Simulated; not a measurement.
Reaction: C2H7S+ (SMILES C[SH+]C) → C2H7S+ (SMILES CC[SH2+])
Each species at its own B3LYP-D3(BJ)/def2-TZVP minimum.

Wanted: isomerisation energy (electronic), in kcal/mol. UHF or UKS for unpaired electrons; spin-orbit terms are left out. CBS(X,Y): correlation extrapolated as X^-3, Hartree-Fock from the larger set. A bracket is a step between two methods taken in the basis named. The functionals are non-relativistic, so their misses hold any scalar relativity. 'core' is core correlation in cc-pwCVTZ (1s frozen past Ne), 'X2C' scalar relativity in cc-pVTZ-DK, both at CCSD(T).

CCSD(T)/CBS(cc-pV(T+d)Z,cc-pV(Q+d)Z) + [CCSDT(Q) - CCSD(T)]/cc-pV(D+d)Z + core + X2C gives 8.3 kcal/mol.

### Question
How far off this value is PBE/def2-TZVPD, in which direction, and how far off are these levels, as far as they can be told apart: r2SCAN/def2-TZVPD, B3LYP/def2-TZVPD, PBE0/def2-TZVPD, wB97M-V/def2-TZVPD, CCSD(T)/CBS(cc-pV(T+d)Z,cc-pV(Q+d)Z) + core + X2C?

### Answer
PBE gives 8.2 kcal/mol, 0.1 kcal/mol below it. Differences of the others: r2SCAN/def2-TZVPD 0.3; B3LYP/def2-TZVPD 0.0; PBE0/def2-TZVPD 0.0; wB97M-V/def2-TZVPD -0.1; CCSD(T)/CBS(cc-pV(T+d)Z,cc-pV(Q+d)Z) + core + X2C 0.0 kcal/mol. Only r2SCAN stands apart; the others, PBE among them, agree with the value to about 0.1 kcal/mol, which is too close to rank them.
